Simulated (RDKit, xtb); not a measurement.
System: propyl chloride, C3H7Cl, charge 0, multiplicity 1. SMILES: CCCCl

Atoms: C1, C2, C3, H4, H5, H6, Cl7, H8, H9, H10, H11. Bonds: C1-C2, C1-C3, C1-H4, C1-H5, C2-H6, C2-H8, C2-H9, C3-Cl7, C3-H10, C3-H11.

Optimised bond lengths (Å) and angles (degrees) at several levels: GFN-FF with xtb; MMFF94 with RDKit; UFF with RDKit.

```csv
coordinate,GFN-FF,MMFF94,UFF
C1-C2,1.521,1.521,1.526
C1-C3,1.515,1.522,1.528
C1-H4,1.098,1.096,1.112
C2-H6,1.092,1.095,1.110
C3-Cl7,1.757,1.779,1.781
C3-H10,1.092,1.094,1.111
C2-C1-C3,112.9,111.3,111.2
C2-C1-H4,110.4,109.0,109.0
```
